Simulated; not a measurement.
Zero-point energy: HF/6-31G* against CCSD(T) for 8 period-3 main-group species (kcal/mol; each level at its own relaxed geometries; where no basis is named, def2-TZVP; correlated levels with the program's default frozen cores; DFT functionals carry a dispersion term only where D3 is named; B3LYP without a tag has the VWN-RPA local term).

| species | quantity | HF/6-31G* |
|---|---|---|
| carbonyl sulfide, singlet | harmonic zero-point energy | 6.18 |
| SH2, singlet | harmonic zero-point energy | 10.32 |
| diphosphane, singlet | harmonic zero-point energy | 24.30 |
| SiF2, singlet | harmonic zero-point energy | 3.22 |
| SH4, singlet | harmonic zero-point energy | 23.53 |
| [HOSi]+, singlet | harmonic zero-point energy | 8.67 |
| [SH3]+, singlet | harmonic zero-point energy | 18.18 |
| [Al(Me)H]+, singlet | harmonic zero-point energy | 27.95 |

In which direction, and by how much, should these HF/6-31G* values differ from CCSD(T)?

Over these rows HF/6-31G* lies above CCSD(T) in 8 and below it in 0. Mean signed difference +1.19 kcal/mol (median +1.29), mean absolute 1.19 kcal/mol. Range: +0.22 (SiF2, singlet) to +2.00 (diphosphane, singlet); the mean absolute value is 8.4 % of the mean CCSD(T) value. Mean absolute difference of the other levels: B3LYP/6-31G* 0.12. Closest to frozen-core CCSD(T)/def2-TZVP on these rows: B3LYP/6-31G* (levels within 20 % of the best count alike).

| species | quantity | HF/6-31G* | B3LYP/6-31G* | CCSD(T) | HF/6-31G* − CCSD(T) |
|---|---|---|---|---|---|
| carbonyl sulfide, singlet | harmonic zero-point energy | 6.18 | 5.74 | 5.74 | +0.44 |
| SH2, singlet | harmonic zero-point energy | 10.32 | 9.50 | 9.54 | +0.77 |
| diphosphane, singlet | harmonic zero-point energy | 24.30 | 22.28 | 22.31 | +2.00 |
| SiF2, singlet | harmonic zero-point energy | 3.22 | 2.99 | 3.00 | +0.22 |
| SH4, singlet | harmonic zero-point energy | 23.53 | 21.34 | 21.58 | +1.95 |
| [HOSi]+, singlet | harmonic zero-point energy | 8.67 | 8.11 | 8.21 | +0.47 |
| [SH3]+, singlet | harmonic zero-point energy | 18.18 | 16.63 | 16.36 | +1.81 |
| [Al(Me)H]+, singlet | harmonic zero-point energy | 27.95 | 26.32 | 26.06 | +1.89 |

CCSD(T) is a level with limits of its own, so these are differences from it and not errors. How the rows were picked: each rests on the lowest structure that CCSD(T) found for a species, here main-group singlets alone, and only if it has the bonds drawn (isomer and cluster sets apart). 21 such values of this class stand on points that pass the checks (modes over 15 cm⁻¹, clear bonding, no singlet with degenerate open orbitals and, where defined, T1 under 0.022 for singlets or 0.03 for open shells and <S²> within 0.1 of the pure value); d metals and atoms beyond krypton are not taken. For 16 of them HF/6-31G* reaches like points (same bonds, angles within 12°, torsions within 30°, angle sums at three-coordinate atoms within 8°) that pass too; the other 5 are left out, so the spread may be understated. These 8, one a species, are a random draw from those not tabulated elsewhere. Differences are taken before rounding.

SiF2, singlet: The log notes that the restricted HF determinant, a minimum among restricted ones, is lowered by spin polarisation, as is common in HF with low-lying triplets, stretched bonds or diradicals.
